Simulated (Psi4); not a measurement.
# SiH2O2 (SMILES O[Si]O): DSD-PBEP86/aug-cc-pVDZ (density fitting for correlation)

What is the energy change on altering one bond length of SiH2O2 at DSD-PBEP86/aug-cc-pVDZ (density fitting for correlation)? 

The calculation is run with Psi4 1.11.

## 1. The molecule

SiH2O2 has 5 atoms, charge 0, and is taken as a singlet. As SMILES, `O[Si]O`. The shape is that of a PBE0-D4/def2-TZVP optimisation. This is one conformer, not always the lowest.

Bond lengths: O1–Si2 1.642 Å, Si2–O3 1.663 Å, O1–H4 0.964 Å, O3–H5 0.960 Å. Angles: O1–Si2–O3 99.4°, Si2–O1–H4 117.5°, Si2–O3–H5 116.1°.

## 2. The energy at DSD-PBEP86/aug-cc-pVDZ (density fitting for correlation)

File h2o2si.py:

```python
import psi4

psi4.set_memory('2200 MB')
psi4.set_num_threads(1)
psi4.core.set_output_file('run.log', False)

geom = psi4.geometry("""
0 1
O     -1.443200    -0.105600    -0.275000
Si    -0.212000    -0.791300     0.567700
O      1.036000     0.187500     0.068600
H     -1.231900     0.648900    -0.836100
H      1.901100    -0.013100     0.433400
symmetry c1
""")

options = {'basis': 'aug-cc-pVDZ', 'puream': True, 'e_convergence': 1e-09, 'd_convergence': 1e-08, 'scf_type': 'pk', 'dft_radial_points': 99, 'dft_spherical_points': 590, 'num_frozen_docc': 7}
psi4.set_options(options)

e_tot = psi4.energy('dsd-pbep86')
print('E =', round(e_tot, 9))
```

Command:

```console
$ python h2o2si.py
```

run.log (excerpt; [...] marks lines left out):

```text
[...]
  Running in c1 symmetry.
[...]
  Nuclear repulsion =  103.646253627355790
[...]
  Multiplicity = 1
[...]
  Nalpha       = 16
  Nbeta        = 16
[...]
    Number of basis functions: 91
[...]
   @RKS iter   1:  -440.22869900502894   -6.87603e-01   7.80248e-03 ADIIS/DIIS
[...]
   @RKS iter  11:  -440.42443055044441   -6.36646e-12   3.76288e-09 DIIS
[...]
    Orbital Energies [Eh]
    ---------------------
    Doubly Occupied:
       1A    -67.903466     2A    -20.089888     3A    -20.082912
       4A     -5.880084     5A     -4.068593     6A     -4.068386
       7A     -4.065555     8A     -1.260712     9A     -1.229820
      10A     -0.704010    11A     -0.656216    12A     -0.536532
      13A     -0.499186    14A     -0.497751    15A     -0.455095
      16A     -0.327199
[...]
  @RKS Final Energy:  -440.42443055044441
   => Energetics <=
    Nuclear Repulsion Energy =            103.6462536273557902
    One-Electron Energy =                -815.6293046988624837
    Two-Electron Energy =                 282.5995412884212215
    DFT Exchange-Correlation Energy =     -11.0409207673589513
    Empirical Dispersion Energy =           0.0000000000000000
    VV10 Nonlocal Energy =                  0.0000000000000000
    Total Energy =                       -440.4244305504444128
[...]
 Multipole Moments:
 ------------------------------------------------------------------------------------
     Multipole            Electronic (a.u.)      Nuclear  (a.u.)        Total (a.u.)
 ------------------------------------------------------------------------------------
 L = 1.  Multiply by 2.5417464519 to convert [e a0] to [Debye]
 Dipole X            :         -0.3058880            0.9827718            0.6768837
 Dipole Y            :         -0.9571846            1.2000747            0.2428901
 Dipole Z            :          0.7023497           -0.7406014           -0.0382517
 Magnitude           :                                                    0.7201600
[...]
```

Standard output:

```text
E = -440.684506538
```

It took 14 s on 1 thread of AMD EPYC 7R43 (Zen 3), shared host; peak memory 1.1 GiB.

## 3. The distorted shape

File h2o2si_ase.py:

```python
import numpy as np
from ase.calculators.psi4 import Psi4
from ase import Atoms

a = Atoms(['O', 'Si', 'O', 'H', 'H'], positions=[
    [-1.875757, -0.005298, -0.457403],
    [-0.644557, -0.690998, 0.385297],
    [0.603443, 0.287802, -0.113803],
    [-1.664457, 0.749202, -1.018503],
    [1.901100, -0.013100, 0.433400],
])
calc = Psi4(atoms=a, method='dsd-pbep86', basis='aug-cc-pVDZ', memory='2200MB', num_threads=1, charge=0, multiplicity=1, label='calc')
calc.psi4.set_options({'puream': True, 'e_convergence': 1e-09, 'd_convergence': 1e-08, 'scf_type': 'pk', 'dft_radial_points': 99, 'dft_spherical_points': 590, 'num_frozen_docc': 7})
a.calc = calc

print(f'energy: {a.get_potential_energy():.6f} eV')
```

Command:

```console
$ python h2o2si_ase.py
```

calc.dat (excerpt; [...] marks lines left out):

```text
[...]
  Running in c1 symmetry.
[...]
  Nuclear repulsion =  101.538264293180021
[...]
  Multiplicity = 1
[...]
  Nalpha       = 16
  Nbeta        = 16
[...]
    Number of basis functions: 91
[...]
   @RKS iter   1:  -440.07733116712200   -7.76337e-01   8.17549e-03 ADIIS/DIIS
[...]
   @RKS iter  12:  -440.32311690274867   -1.73941e-11   7.99716e-09 DIIS
[...]
    Orbital Energies [Eh]
    ---------------------
    Doubly Occupied:
       1A    -67.897423     2A    -20.111297     3A    -20.080707
       4A     -5.874069     5A     -4.062485     6A     -4.062261
       7A     -4.059649     8A     -1.245784     9A     -1.180130
      10A     -0.681309    11A     -0.590188    12A     -0.512111
      13A     -0.491365    14A     -0.475776    15A     -0.445982
      16A     -0.319992
[...]
  @RKS Final Energy:  -440.32311690274867
   => Energetics <=
    Nuclear Repulsion Energy =            101.5382642931800206
    One-Electron Energy =                -811.7104200119956658
    Two-Electron Energy =                 280.8463887826147243
    DFT Exchange-Correlation Energy =     -10.9973499665477039
    Empirical Dispersion Energy =           0.0000000000000000
    VV10 Nonlocal Energy =                  0.0000000000000000
    Total Energy =                       -440.3231169027486658
[...]
 Multipole Moments:
 ------------------------------------------------------------------------------------
     Multipole            Electronic (a.u.)      Nuclear  (a.u.)        Total (a.u.)
 ------------------------------------------------------------------------------------
 L = 1.  Multiply by 2.5417464519 to convert [e a0] to [Debye]
 Dipole X            :         -0.4493106            1.3748728            0.9255622
 Dipole Y            :         -0.8773637            1.1091537            0.2317901
 Dipole Z            :          0.6042269           -0.5752581            0.0289687
 Magnitude           :                                                    0.9545843
[...]
```

On the terminal:

```text
energy: -11989.282310 eV
```

It took 13 s on 1 thread of AMD EPYC 7R43 (Zen 3), shared host; peak memory 1.2 GiB.

## 4. Summary of results

At DSD-PBEP86/aug-cc-pVDZ (density fitting for correlation), 7 core orbitals frozen:

| quantity | value |
| --- | --- |
| first shape: total energy | -440.68451 Eh |
| first shape: HOMO energy (SCF part's orbitals) | -8.90 eV |
| first shape: LUMO energy (SCF part's orbitals) | 0.36 eV |
| first shape: HOMO–LUMO gap (SCF part's orbitals) | 9.27 eV |
| distorted shape: total energy | -440.59800 Eh |
| distorted shape: HOMO energy (SCF part's orbitals) | -8.71 eV |
| distorted shape: LUMO energy (SCF part's orbitals) | -0.60 eV |
| distorted shape: HOMO–LUMO gap (SCF part's orbitals) | 8.11 eV |
| energy change with the O3–H5 bond stretched from 0.960 to 1.440 Å | 2.354 eV |

**Reading.** With the O3–H5 bond stretched from 0.960 to 1.440 Å the energy rises by 2.35 eV (54 kcal/mol). The first shape isn't relaxed at this level, so the change isn't measured from a minimum.
